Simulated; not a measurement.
**One shape, several levels: AlO (oxoaluminum)**

We compute a comparison of 6 runs (UHF/6-31G, U-revPBE/6-31G, UB3LYP/3-21G, UBHLYP/3-21G, UCAM-B3LYP/6-31G, UCCSD/6-31G) of AlO (oxoaluminum). 

The results are computed with an electronic-structure code.

74 further runs of the same task are left out: 3 that didn't finish, 71 set aside as unsound or not needed.

## Step 1: Starting point

The species is AlO (2 atoms), meant as a doublet with charge 0. SMILES: `[O]=[Al]`. The Al2–O1 distance was set to 3.925 Å, away from the relaxed value.

## Step 2: A single-point energy at UHF/6-31G (run 1)

File job.yaml:

```yaml
crystal:
  periodic: [false, false, false]
  atoms:
    - {symbol: O, position_ang: [0.000000, 0.000000, -2.355050]}
    - {symbol: Al, position_ang: [0.000000, 0.000000, 1.570050]}
basis:
  gaussian:
    orbitals: 6-31G
total_charge: 0
magnetization:
  spin_polarized: true
  initial_magnetization: 1
hamiltonian:
  xc: hf
accuracy: high
```

Started as:

```
$ dft run job.yaml --threads 1 --pin off --max-ram 2610MiB --events-out events.jsonl --progress --plain --runs-dir runs
```

The log of the run:

```text
Warning: RAYON_NUM_THREADS=1 ignored (pool sized by the plan → 1); use --threads N
Functional definition: HF
  name "HF"
  exchange = exact_x
  correlation = 0
373 factors; integrals over basis functions are off by at most 3.6e-9 eV
mean field evaluation 1: about -8609.3693 eV, gradient 2.5e1 eV
mean field evaluation 2: about -8609.3704 eV, gradient 2.5e1 eV
mean field evaluation 4: about -8611.9534 eV, gradient 1.2e1 eV
mean field evaluation 8: about -8612.8795 eV, gradient 7.9e-1 eV
mean field evaluation 16: about -8613.6550 eV, gradient 3.7e0 eV
mean field evaluation 32: about -8616.0644 eV, gradient 7.9e-2 eV
mean field evaluation 64: about -8616.0839 eV, gradient 6.6e-4 eV
mean field evaluation 96: about -8616.0801 eV, gradient 4.3e-2 eV
mean field evaluation 128: about -8616.0102 eV, gradient 1.1e-1 eV
mean field evaluation 160: about -8616.0622 eV, gradient 4.8e-2 eV
mean field evaluation 192: about -8614.6426 eV, gradient 5.6e0 eV
mean field evaluation 224: about -8616.0972 eV, gradient 8.5e-2 eV
mean field evaluation 256: about -8614.8633 eV, gradient 2.6e0 eV
mean field evaluation 288: about -8614.8694 eV, gradient 2.0e-1 eV
mean field evaluation 320: about -8612.8859 eV, gradient 7.8e-1 eV
mean field -8616.09856477 eV, -316.6357820540 hartree, gradient 1.1e-8 eV, S^2 1.753177; 9 other end points of the search recorded, 0 dependent functions left out
reference -8616.09856477 eV, -316.6357820540 hartree; 11, 10 occupied and 11, 12 virtual orbitals, 373 factors
Total energy: -8616.09856477 eV, -316.6357820540 hartree
```

It took 0.28 s on 1 thread of AMD EPYC 9R45 (Zen 5), shared host.

## Step 3: A single-point energy at U-revPBE/6-31G (run 2)

File input.yaml:

```yaml
crystal:
  periodic: [false, false, false]
  atoms:
    - symbol: O
      position_ang: [0.000000, 0.000000, -2.355050]
    - symbol: Al
      position_ang: [0.000000, 0.000000, 1.570050]
basis:
  gaussian:
    orbitals: 6-31G
magnetization:
  spin_polarized: true
  initial_magnetization: 1
hamiltonian:
  xc: {name: revPBE}
accuracy: high
```

Started as:

```
$ dft run input.yaml --threads 1 --pin off --max-ram 2610MiB --events-out events.jsonl --progress --plain --runs-dir runs
```

The log of the run:

```text
Warning: RAYON_NUM_THREADS=1 ignored (pool sized by the plan → 1); use --threads N
Functional definition: revPBE
  name "revPBE"
  parameter kappa = 1.245
  parameter beta = 0.06672455060314922
  exchange = pbe_x(kappa = kappa, mu = beta*pi^2/3)
  correlation = pbe_c(beta = beta)
373 factors; integrals over basis functions are off by at most 3.6e-9 eV
mean field evaluation 1: about -8597.9696 eV, gradient 6.4e1 eV
mean field evaluation 2: about -8174.9650 eV, gradient 5.5e1 eV
mean field evaluation 4: about -8507.7278 eV, gradient 1.4e2 eV
mean field evaluation 8: about -8634.4151 eV, gradient 5.5e0 eV
mean field evaluation 16: about -8635.6631 eV, gradient 1.1e-1 eV
mean field evaluation 32: about -8635.6659 eV, gradient 1.1e-8 eV
mean field evaluation 64: about -8635.4659 eV, gradient 4.1e0 eV
mean field evaluation 96: about -8635.4099 eV, gradient 2.0e-1 eV
mean field evaluation 128: about -8635.6659 eV, gradient 2.1e-8 eV
mean field evaluation 160: about -8635.6376 eV, gradient 9.2e-1 eV
mean field evaluation 192: about -8635.4309 eV, gradient 7.1e-1 eV
mean field evaluation 224: about -8635.0254 eV, gradient 2.2e0 eV
mean field evaluation 256: about -8635.3733 eV, gradient 3.4e0 eV
mean field evaluation 288: about -8635.6210 eV, gradient 5.3e-1 eV
mean field evaluation 320: about -8633.7860 eV, gradient 3.5e0 eV
mean field evaluation 352: about -8635.6633 eV, gradient 1.8e-1 eV
mean field -8635.66593781 eV, -317.3548697501 hartree, gradient 1.4e-8 eV, S^2 1.291389; 19 other end points of the search recorded, 0 dependent functions left out
reference -8635.66594112 eV, -317.3548698715 hartree; 11, 10 occupied and 11, 12 virtual orbitals, 373 factors
Total energy: -8635.66594112 eV, -317.3548698715 hartree
```

Wall time 5.1 s (1 thread of AMD EPYC 9R45 (Zen 5), shared host).

Runs 3 to 5 aren't shown in full; the table further down has their settings and results.

## Step 4: The energy at UCCSD/6-31G (run 6)

File run.yaml:

```yaml
crystal:
  periodic: [false, false, false]
  atoms:
    - {symbol: O, position_ang: [0.000000, 0.000000, -2.355050]}
    - {symbol: Al, position_ang: [0.000000, 0.000000, 1.570050]}
basis:
  gaussian: {orbitals: 6-31G}
magnetization: {spin_polarized: true, initial_magnetization: 1}
correlation: {method: ccsd, frozen_orbitals: {Al: 5, O: 1}}
accuracy: high
scf: {omitted_lower_state_checks: [cluster_reference, increment]}
```

Started as:

```
$ dft run run.yaml --threads 1 --pin off --max-ram 2610MiB --events-out events.jsonl --progress --plain --runs-dir runs
```

The log of the run:

```text
Warning: RAYON_NUM_THREADS=1 ignored (pool sized by the plan → 1); use --threads N
[... 26 lines left out ...]
6 core orbitals not correlated: weight in the atoms' cores, before any rotation towards them, 1.000 or more for the frozen orbitals, at most 0.000 for the correlated occupied ones
[... 63 lines left out ...]
Total energy: -8618.49289429 eV, -316.7237720408 hartree
Checks for a lower state left out: cluster_reference, increment
```

Wall time 0.66 s (1 thread of AMD EPYC 9R45 (Zen 5), shared host).

## Step 5: Overview of the runs

```tsv
run	level	frozen core orbitals	energy (Eh)	⟨S²⟩	wall time
1	UHF/6-31G	–	-316.635782	1.753	0.28 s
2	U-revPBE/6-31G	–	-317.354870	1.291	5.1 s
3	UB3LYP/3-21G	–	-315.718516	1.513	3.9 s
4	UBHLYP/3-21G	–	-315.687097	1.659	0.96 s
5	UCAM-B3LYP/6-31G	–	-317.393533	1.506	2.8 s
6	UCCSD/6-31G	6	-316.723772	1.753	0.66 s
```

## Step 6: Outcome

```
                                          quantity          value
                               run 6: total energy  -316.72377 Eh
run 6: correlation energy (6 core orbitals frozen)      -88.0 mEh
          run 6: ⟨S²⟩ of the reference determinant          1.753
                              run 6: T1 diagnostic          0.016
```

What this shows: Totals of different functionals can't be ranked against each other. Spin contamination of the reference: run 1 ⟨S²⟩ = 1.75, run 6 ⟨S²⟩ = 1.75, run 4 ⟨S²⟩ = 1.66, run 3 ⟨S²⟩ = 1.51, run 5 ⟨S²⟩ = 1.51, run 2 ⟨S²⟩ = 1.29. Where it is this large, the reference is a mixture of spin states, and values that rest on it are in doubt. All runs together took 14 s, the longest 5.1 s.
